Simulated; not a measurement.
Compare A (`C/C(F)=C\F`) with its isomer B (`FC1(F)CC1`).

Program: an electronic-structure code. Geometries: PBE0-D4/def2-TZVP. ΔE: electronic, gas phase. CBS: MP2 limit from def2 TZ/QZ plus the TZ coupled-cluster correction, frozen cores. Functionals use def2-TZVPP. B3LYP here is the variant with VWN-RPA as its local correlation; programs differ in this.

Question: Which isomer does CCSD(T)/CBS put lower? Give the gap. (Estimate.)

Answer: The calculation gave: A, by 3.9 kcal/mol.

Question: Give E(B) − E(A) in kcal/mol with HF/def2-TZVPP, CCSD(T)/def2-SVP, PBE-D4, ωB97M-V, B3LYP, LDA (SPW92), MP2/def2-TZVPP. (Estimate.)

Answer: the program gave: HF/def2-TZVPP 4.3, CCSD(T)/def2-SVP 2.0, PBE-D4 3.4, ωB97M-V 2.3, B3LYP 6.2, LDA (SPW92) 0.0, MP2/def2-TZVPP 1.3. None reverses the order clearly.

Question: Does the order hold for the free energy at 298.15 K (harmonic terms from PBE0-D4)? (Estimate.)

Answer: the program gave: Yes: G(B) − G(A) = +5.5 kcal/mol.

Largest T1 diagnostic: 0.012.

Leaving LDA and LC-ωPBE aside and taking each functional with its dispersion term where it has one, the values, not all of them listed here, spread over 8.8 kcal/mol, from PBE-QIDH to BLYP-D4. LDA lies −3.4 kcal/mol from PBE without D4. From PBE to PBE0 (25 % exact exchange), in def2-TZVPP and without D4, E(B) − E(A) moves by −2.4 kcal/mol.

Wall times of runs on species here (9 atoms): BLYP-D4/def2-TZVPP single point (2 runs), 1.8 to 2.4 s each; CCSD(T)/def2-SVP single point (2 runs), 4.8 to 5.5 s each; wB97M-V/def2-TZVPP single point (2 runs), 8 to 12 s each; PBE0-D4/def2-TZVP vibrational analysis (2 runs), 1.8 to 2.3 min each. They ran on 2 threads (processor not recorded). The program was a development build.
